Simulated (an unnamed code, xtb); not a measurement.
Breaking the C1–H2 bond in CH4 (SMILES C) (multiplicity 1 held, fragments rigid). Energies count from the point at 1.089 Å.
Geometry at that point (charge 0, multiplicity 1):
```xyz
5

C      0.00000     0.00000     0.00000
H     -0.71002    -0.27341    -0.77939
H      0.12630     1.08177     0.01283
H     -0.37573    -0.33315     0.96653
H      0.95944    -0.47521    -0.19997
```

R- and RO- levels are restricted; in cc, def2 and unpolarised 6-31G sets they are followed outwards from rest. U- levels take the lowest unrestricted solution at each point, which mixes spins at long bonds. Active spaces are followed from a long bond inwards. Full CI gives the lowest state of the spin. Curves can end on different states.

Correlated levels freeze the cores.

The values were computed with the unnamed code with Gaussian orbitals; xtb for the GFN methods. Values without a source in brackets are computed. The GFN methods have no spin term and hold the electronic entropy of 300 K.

```tsv
level	energy at R = 3.485 Å (kJ/mol)
GFN2-xTB	580.3
R-HF/6-31G	839.1
R-MP2/6-31G	(withheld)
U-CCSD/6-31G	449.0
R-CCSD(T)/6-31G	417.3
R-CCSDT(Q)/6-31G	448.5
FIC-NEVPT4(SD) on CASSCF(2,2)/6-31G	447.6
FIC-MRCISD on CASSCF(2,2)/6-31G	447.0
FCI/6-31G	448.3
```

At this long bond R-CCSD(T) falls below full CI (417.3 against 448.3 kJ/mol), which is a failure of perturbative triples on a restricted reference and not the bond's true energy.

### Question
Some entries are withheld; supply them.

### Answer

- R-MP2/6-31G, energy at R = 3.485 Å (kJ/mol): 608.8

Doubts at one or more of the structures used: a restricted determinant that unrestricted orbitals would lower (R-HF/6-31G, R-MP2/6-31G, R-CCSD(T)/6-31G, R-CCSDT(Q)/6-31G); a spin-contaminated determinant (U-CCSD/6-31G); other coupled-cluster roots lie near (R-CCSD(T)/6-31G, R-CCSDT(Q)/6-31G); T1 above 0.05 (R-CCSD(T)/6-31G, R-CCSDT(Q)/6-31G).
